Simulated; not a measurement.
**Nudged elastic band run: C3H6OS**

input.yaml

```yaml
crystal:
  periodic: [false, false, false]
  atoms:
    - { symbol: C, position_ang: [-0.841544, 0.530117, 1.533569] }
    - { symbol: C, position_ang: [-0.403347, -0.66109, 1.078709] }
    - { symbol: O, position_ang: [0.313157, -0.932354, -0.060295] }
    - { symbol: C, position_ang: [0.599702, 0.209044, -0.877209] }
    - { symbol: S, position_ang: [1.590997, -0.294341, -2.319193] }
    - { symbol: H, position_ang: [-0.671448, 1.480435, 1.024152] }
    - { symbol: H, position_ang: [-1.399688, 0.559607, 2.471679] }
    - { symbol: H, position_ang: [-0.588341, -1.597304, 1.615023] }
    - { symbol: H, position_ang: [1.211278, 0.94342, -0.3208] }
    - { symbol: H, position_ang: [-0.341742, 0.694404, -1.192156] }
    - { symbol: H, position_ang: [0.596476, -0.989037, -2.932879] }
basis:
  gaussian: { orbitals: "6-31G*" }
hamiltonian:
  xc: revpbe
  dispersion: d4
neb:
  order_check: false
  images: 5
  f_tol: 0.05
  max_iterations: 60
  final_atoms:
    - { symbol: C, position_ang: [-0.84506484, 0.52922851, 1.5308003] }
    - { symbol: C, position_ang: [-0.40272109, -0.66149659, 1.0785932] }
    - { symbol: O, position_ang: [0.32027729, -0.93095067, -0.05656233] }
    - { symbol: C, position_ang: [0.60500742, 0.21004063, -0.87483379] }
    - { symbol: S, position_ang: [1.58723659, -0.29484277, -2.32240215] }
    - { symbol: H, position_ang: [-1.41163049, 0.55799739, 2.46380587] }
    - { symbol: H, position_ang: [-0.66932952, 1.48008774, 1.02400969] }
    - { symbol: H, position_ang: [-0.59087353, -1.59848451, 1.61281618] }
    - { symbol: H, position_ang: [1.22191477, 0.94290118, -0.32229369] }
    - { symbol: H, position_ang: [-0.33751927, 0.69718269, -1.18344615] }
    - { symbol: H, position_ang: [0.58820268, -0.9887626, -2.92988714] }
  initial_path:
    images:
      - { positions_ang: [[-0.841544, 0.530117, 1.533569], [-0.403347, -0.66109, 1.078709], [0.313157, -0.932354, -0.060295], [0.599702, 0.209044, -0.877209], [1.590997, -0.294341, -2.319193], [-0.671448, 1.480435, 1.024152], [-1.399688, 0.559607, 2.471679], [-0.588341, -1.597304, 1.615023], [1.211278, 0.94342, -0.3208], [-0.341742, 0.694404, -1.192156], [0.596476, -0.989037, -2.932879]] }
      - { positions_ang: [[-0.85023946, 0.51440504, 1.53006622], [-0.45189009, -0.65387645, 1.04317665], [0.26357635, -0.91268411, -0.09460952], [0.64752764, 0.22485908, -0.87666568], [1.60238888, -0.2928276, -2.32538981], [-1.06238546, 1.33341088, 1.13372938], [-1.01845527, 0.691641, 2.4123722], [-0.65518123, -1.58827746, 1.54916654], [1.24840782, 0.92361683, -0.28243516], [-0.28659786, 0.74540592, -1.19914284], [0.62834868, -1.04277213, -2.86966796]] }
      - { positions_ang: [[-0.85893493, 0.49869308, 1.52656344], [-0.50043318, -0.6466629, 1.00764429], [0.21399571, -0.89301423, -0.12892403], [0.69535329, 0.24067416, -0.87612237], [1.61378075, -0.29131421, -2.33158663], [-1.45332293, 1.18638677, 1.24330676], [-0.63722253, 0.823675, 2.35306539], [-0.72202146, -1.57925092, 1.48331008], [1.28553764, 0.90381367, -0.24407032], [-0.23145372, 0.79640783, -1.20612968], [0.66022136, -1.09650727, -2.80645692]] }
      - { positions_ang: [[-0.86763039, 0.48298112, 1.52306065], [-0.54897627, -0.63944934, 0.97211194], [0.16441506, -0.87334434, -0.16323855], [0.74317893, 0.25648924, -0.87557905], [1.62517263, -0.28980081, -2.33778344], [-1.84426039, 1.03936265, 1.35288414], [-0.2559898, 0.955709, 2.29375859], [-0.78886169, -1.57022438, 1.41745362], [1.32266746, 0.8840105, -0.20570548], [-0.17630957, 0.84740975, -1.21311653], [0.69209404, -1.1502424, -2.74324588]] }
      - { positions_ang: [[-0.86010854, 0.49839692, 1.52564054], [-0.50022455, -0.64679843, 1.00760569], [0.21636914, -0.89254645, -0.12767981], [0.69712176, 0.24100637, -0.87533063], [1.61252728, -0.29148146, -2.33265634], [-1.70005043, 0.87890756, 1.72319138], [-0.39376971, 1.13050192, 1.87050895], [-0.72286564, -1.57964443, 1.48257447], [1.28908323, 0.90364073, -0.24456821], [-0.23004614, 0.79733406, -1.2032264], [0.65746359, -1.0964158, -2.80545964]] }
      - { positions_ang: [[-0.85258669, 0.51381272, 1.52822042], [-0.45147282, -0.65414751, 1.04309944], [0.26832321, -0.91174856, -0.09212107], [0.65106459, 0.2255235, -0.87508221], [1.59988193, -0.29316212, -2.32752925], [-1.55584046, 0.71845248, 2.09349863], [-0.53154961, 1.30529483, 1.44725932], [-0.65686958, -1.58906447, 1.54769533], [1.255499, 0.92327095, -0.28343095], [-0.28378271, 0.74725838, -1.19333627], [0.62283313, -1.0425892, -2.86767339]] }
      - { positions_ang: [[-0.84506484, 0.52922851, 1.5308003], [-0.40272109, -0.66149659, 1.0785932], [0.32027729, -0.93095067, -0.05656233], [0.60500742, 0.21004063, -0.87483379], [1.58723659, -0.29484277, -2.32240215], [-1.41163049, 0.55799739, 2.46380587], [-0.66932952, 1.48008774, 1.02400969], [-0.59087353, -1.59848451, 1.61281618], [1.22191477, 0.94290118, -0.32229369], [-0.33751927, 0.69718269, -1.18344615], [0.58820268, -0.9887626, -2.92988714]] }
```

Command:

```bash
$ dft run input.yaml --threads 1 --pin off --max-ram 2048MiB --backend cpu --events-out ev --progress --plain --runs-dir out
```

Output, in part (warnings, iteration lines):

```
NEB end point (image 0): max|allowed force component| = 1.190e-2 eV/Å (the criterion of neb.relax_end_points is 1.000e-2)
NEB end point (image 6): max|allowed force component| = 5.376e-3 eV/Å (the criterion of neb.relax_end_points is 1.000e-2)
NEB iter   1: max|band force component| = 1.407e1 eV/Å  barrier→ = 4.5304 eV  barrier← = 4.5304 eV  Δτ_max = 0.1984 Å  (342 SCF iters)
NEB iter   2: max|band force component| = 2.305e0 eV/Å  barrier→ = 2.9441 eV  barrier← = 2.9442 eV  Δτ_max = 0.1754 Å  (211 SCF iters)
NEB iter   3: max|band force component| = 1.025e0 eV/Å  barrier→ = 2.5326 eV  barrier← = 2.5327 eV  Δτ_max = 0.0929 Å  (172 SCF iters)
NEB iter   4: max|band force component| = 5.742e-1 eV/Å  barrier→ = 2.5789 eV  barrier← = 2.5790 eV  Δτ_max = 0.0501 Å  (156 SCF iters)
NEB iter   5: max|band force component| = 1.350e0 eV/Å  barrier→ = 2.5407 eV  barrier← = 2.5407 eV  CI = image 3  Δτ_max = 0.1978 Å  (159 SCF iters)
NEB iter   6: max|band force component| = 1.535e0 eV/Å  barrier→ = 2.6915 eV  barrier← = 2.6915 eV  CI = image 3  Δτ_max = 0.0994 Å  (162 SCF iters)
NEB iter   7: max|band force component| = 1.713e0 eV/Å  barrier→ = 2.6689 eV  barrier← = 2.6690 eV  CI = image 3  Δτ_max = 0.2000 Å  (156 SCF iters)
NEB iter   8: max|band force component| = 1.775e0 eV/Å  barrier→ = 2.7288 eV  barrier← = 2.7289 eV  CI = image 3  Δτ_max = 0.1975 Å  (175 SCF iters)
NEB iter   9: max|band force component| = 1.701e0 eV/Å  barrier→ = 3.1797 eV  barrier← = 3.1797 eV  CI = image 3  Δτ_max = 0.2000 Å  (165 SCF iters)
NEB iter  10: max|band force component| = 1.955e0 eV/Å  barrier→ = 3.3279 eV  barrier← = 3.3279 eV  CI = image 3  Δτ_max = 0.1971 Å  (156 SCF iters)
NEB iter  11: max|band force component| = 1.395e0 eV/Å  barrier→ = 3.0077 eV  barrier← = 3.0078 eV  CI = image 3  Δτ_max = 0.0987 Å  (173 SCF iters)
NEB iter  12: max|band force component| = 1.359e0 eV/Å  barrier→ = 3.0787 eV  barrier← = 3.0787 eV  CI = image 3  Δτ_max = 0.0981 Å  (156 SCF iters)
NEB iter  13: max|band force component| = 1.806e0 eV/Å  barrier→ = 3.2437 eV  barrier← = 3.2437 eV  CI = image 3  Δτ_max = 0.0498 Å  (160 SCF iters)
NEB iter  14: max|band force component| = 1.670e0 eV/Å  barrier→ = 3.2987 eV  barrier← = 3.2987 eV  CI = image 3  Δτ_max = 0.0984 Å  (172 SCF iters)
NEB iter  15: max|band force component| = 1.678e0 eV/Å  barrier→ = 3.0101 eV  barrier← = 3.0101 eV  CI = image 3  Δτ_max = 0.0511 Å  (178 SCF iters)
NEB iter  16: max|band force component| = 1.550e0 eV/Å  barrier→ = 3.0924 eV  barrier← = 3.0924 eV  CI = image 3  Δτ_max = 0.0499 Å  (159 SCF iters)
NEB iter  17: max|band force component| = 1.601e0 eV/Å  barrier→ = 3.1472 eV  barrier← = 3.1472 eV  CI = image 3  Δτ_max = 0.0502 Å  (161 SCF iters)
NEB iter  18: max|band force component| = 1.473e0 eV/Å  barrier→ = 3.1742 eV  barrier← = 3.1742 eV  CI = image 3  Δτ_max = 0.0995 Å  (161 SCF iters)
NEB iter  19: max|band force component| = 1.648e0 eV/Å  barrier→ = 3.0740 eV  barrier← = 3.0740 eV  CI = image 3  Δτ_max = 0.0363 Å  (190 SCF iters)
NEB iter  20: max|band force component| = 1.504e0 eV/Å  barrier→ = 3.1325 eV  barrier← = 3.1325 eV  CI = image 3  Δτ_max = 0.0502 Å  (162 SCF iters)
NEB iter  21: max|band force component| = 1.643e0 eV/Å  barrier→ = 3.1539 eV  barrier← = 3.1539 eV  CI = image 3  Δτ_max = 0.0496 Å  (160 SCF iters)
NEB iter  22: max|band force component| = 1.358e0 eV/Å  barrier→ = 3.1716 eV  barrier← = 3.1717 eV  CI = image 3  Δτ_max = 0.0986 Å  (175 SCF iters)
NEB iter  23: max|band force component| = 1.277e0 eV/Å  barrier→ = 2.9942 eV  barrier← = 2.9942 eV  CI = image 3  Δτ_max = 0.0502 Å  (179 SCF iters)
NEB iter  24: max|band force component| = 1.263e0 eV/Å  barrier→ = 3.0602 eV  barrier← = 3.0602 eV  CI = image 3  Δτ_max = 0.0499 Å  (164 SCF iters)
NEB iter  25: max|band force component| = 1.186e0 eV/Å  barrier→ = 3.1268 eV  barrier← = 3.1268 eV  CI = image 3  Δτ_max = 0.0502 Å  (177 SCF iters)
NEB iter  26: max|band force component| = 1.409e0 eV/Å  barrier→ = 3.0317 eV  barrier← = 3.0318 eV  CI = image 3  Δτ_max = 0.0249 Å  (180 SCF iters)
NEB iter  27: max|band force component| = 1.347e0 eV/Å  barrier→ = 3.0469 eV  barrier← = 3.0469 eV  CI = image 3  Δτ_max = 0.0250 Å  (165 SCF iters)
NEB iter  28: max|band force component| = 1.366e0 eV/Å  barrier→ = 3.0577 eV  barrier← = 3.0577 eV  CI = image 3  Δτ_max = 0.0498 Å  (162 SCF iters)
NEB iter  29: max|band force component| = 1.214e0 eV/Å  barrier→ = 3.0459 eV  barrier← = 3.0459 eV  CI = image 3  Δτ_max = 0.0995 Å  (176 SCF iters)
NEB iter  30: max|band force component| = 7.898e-1 eV/Å  barrier→ = 2.9910 eV  barrier← = 2.9910 eV  CI = image 3  Δτ_max = 0.0990 Å  (185 SCF iters)
NEB iter  31: max|band force component| = 6.866e-1 eV/Å  barrier→ = 2.9146 eV  barrier← = 2.9146 eV  CI = image 3  Δτ_max = 0.0498 Å  (163 SCF iters)
NEB iter  32: max|band force component| = 5.910e-1 eV/Å  barrier→ = 2.8993 eV  barrier← = 2.8993 eV  CI = image 3  Δτ_max = 0.0993 Å  (166 SCF iters)
NEB iter  33: max|band force component| = 4.142e-1 eV/Å  barrier→ = 2.8631 eV  barrier← = 2.8631 eV  CI = image 3  Δτ_max = 0.1976 Å  (152 SCF iters)
NEB iter  34: max|band force component| = 3.251e-1 eV/Å  barrier→ = 2.8194 eV  barrier← = 2.8195 eV  CI = image 3  Δτ_max = 0.1977 Å  (149 SCF iters)
NEB iter  35: max|band force component| = 3.789e-1 eV/Å  barrier→ = 2.7878 eV  barrier← = 2.7879 eV  CI = image 3  Δτ_max = 0.1001 Å  (149 SCF iters)
NEB iter  36: max|band force component| = 3.359e-1 eV/Å  barrier→ = 2.7659 eV  barrier← = 2.7659 eV  CI = image 3  Δτ_max = 0.2000 Å  (152 SCF iters)
NEB iter  37: max|band force component| = 2.697e-1 eV/Å  barrier→ = 2.7306 eV  barrier← = 2.7306 eV  CI = image 3  Δτ_max = 0.2000 Å  (148 SCF iters)
NEB iter  38: max|band force component| = 2.975e-1 eV/Å  barrier→ = 2.7109 eV  barrier← = 2.7110 eV  CI = image 3  Δτ_max = 0.1001 Å  (154 SCF iters)
NEB iter  39: max|band force component| = 3.526e-1 eV/Å  barrier→ = 2.6993 eV  barrier← = 2.6994 eV  CI = image 3  Δτ_max = 0.0503 Å  (153 SCF iters)
NEB iter  40: max|band force component| = 2.984e-1 eV/Å  barrier→ = 2.6946 eV  barrier← = 2.6946 eV  CI = image 3  Δτ_max = 0.0502 Å  (152 SCF iters)
NEB iter  41: max|band force component| = 1.443e-1 eV/Å  barrier→ = 2.6897 eV  barrier← = 2.6897 eV  CI = image 3  Δτ_max = 0.1000 Å  (154 SCF iters)
NEB iter  42: max|band force component| = 1.269e-1 eV/Å  barrier→ = 2.6793 eV  barrier← = 2.6794 eV  CI = image 3  Δτ_max = 0.1002 Å  (153 SCF iters)
NEB iter  43: max|band force component| = 1.541e-1 eV/Å  barrier→ = 2.6676 eV  barrier← = 2.6676 eV  CI = image 3  Δτ_max = 0.0501 Å  (152 SCF iters)
NEB iter  44: max|band force component| = 1.262e-1 eV/Å  barrier→ = 2.6609 eV  barrier← = 2.6609 eV  CI = image 3  Δτ_max = 0.0500 Å  (156 SCF iters)
NEB iter  45: max|band force component| = 1.398e-1 eV/Å  barrier→ = 2.6534 eV  barrier← = 2.6535 eV  CI = image 3  Δτ_max = 0.0500 Å  (154 SCF iters)
NEB iter  46: max|band force component| = 1.260e-1 eV/Å  barrier→ = 2.6459 eV  barrier← = 2.6460 eV  CI = image 3  Δτ_max = 0.0500 Å  (155 SCF iters)
NEB iter  47: max|band force component| = 1.296e-1 eV/Å  barrier→ = 2.6420 eV  barrier← = 2.6420 eV  CI = image 3  Δτ_max = 0.0250 Å  (155 SCF iters)
NEB iter  48: max|band force component| = 1.275e-1 eV/Å  barrier→ = 2.6383 eV  barrier← = 2.6383 eV  CI = image 3  Δτ_max = 0.0125 Å  (159 SCF iters)
NEB iter  49: max|band force component| = 1.241e-1 eV/Å  barrier→ = 2.6361 eV  barrier← = 2.6361 eV  CI = image 3  Δτ_max = 0.0250 Å  (153 SCF iters)
NEB iter  50: max|band force component| = 1.248e-1 eV/Å  barrier→ = 2.6318 eV  barrier← = 2.6319 eV  CI = image 3  Δτ_max = 0.0250 Å  (159 SCF iters)
NEB iter  51: max|band force component| = 1.256e-1 eV/Å  barrier→ = 2.6276 eV  barrier← = 2.6276 eV  CI = image 3  Δτ_max = 0.0500 Å  (158 SCF iters)
NEB iter  52: max|band force component| = 1.308e-1 eV/Å  barrier→ = 2.6188 eV  barrier← = 2.6188 eV  CI = image 3  Δτ_max = 0.0998 Å  (156 SCF iters)
NEB iter  53: max|band force component| = 2.060e-1 eV/Å  barrier→ = 2.6012 eV  barrier← = 2.6013 eV  CI = image 3  Δτ_max = 0.0998 Å  (154 SCF iters)
NEB iter  54: max|band force component| = 2.393e-1 eV/Å  barrier→ = 2.5811 eV  barrier← = 2.5812 eV  CI = image 3  Δτ_max = 0.0998 Å  (154 SCF iters)
NEB iter  55: max|band force component| = 3.471e-1 eV/Å  barrier→ = 2.5600 eV  barrier← = 2.5600 eV  CI = image 3  Δτ_max = 0.0999 Å  (154 SCF iters)
NEB iter  56: max|band force component| = 4.725e-1 eV/Å  barrier→ = 2.5352 eV  barrier← = 2.5352 eV  CI = image 3  Δτ_max = 0.2000 Å  (144 SCF iters)
NEB iter  57: max|band force component| = 8.452e-1 eV/Å  barrier→ = 2.4774 eV  barrier← = 2.4774 eV  CI = image 3  Δτ_max = 0.1690 Å  (160 SCF iters)
NEB iter  58: max|band force component| = 1.144e0 eV/Å  barrier→ = 2.4100 eV  barrier← = 2.4100 eV  CI = image 3  Δτ_max = 0.0842 Å  (154 SCF iters)
NEB iter  59: max|band force component| = 1.088e0 eV/Å  barrier→ = 2.3189 eV  barrier← = 2.3189 eV  CI = image 3  Δτ_max = 0.0840 Å  (161 SCF iters)
NEB iter  60: max|band force component| = 1.192e0 eV/Å  barrier→ = 2.1750 eV  barrier← = 2.1751 eV  CI = image 3  Δτ_max = 0.1687 Å  (164 SCF iters)
Error: NEB band did not converge after 60 iterations: max|band force component| = 1.19e0 eV/Å (threshold 5.0e-2); raise `neb.max_iterations` in a new run, which can start from the last band evaluated (`neb.initial_path`, with `crystal.atoms` and `neb.final_atoms` set to its first and last images), …
```

It did not converge within its limit. The band didn't meet its force threshold, so its energies are provisional: the largest band force was still 1.19 eV/Å, and over the last iterations the top moved between 2.18 and 2.41 eV. Neighbouring images lie up to 2.2 Å apart, so the band is torn or far too coarse. Inner images lie below an end point, which means an intermediate or an end that isn't the lowest structure nearby.

Final band (atoms are numbered from 1 in the order of the input):

```csv
image,path coordinate (Å),energy (eV),dihedral H6–C1–C2–O3 (°)
0,0.00,0.00,0
1,2.17,0.09,-1
2,4.34,-0.03,3
3,6.51,2.18,125
4,8.57,-0.06,180
5,10.62,0.09,180
6,12.67,0.00,-180
```

The run took 13 min on 1 thread of Arm Neoverse V2 (shared host), peak memory 0.17 GiB.
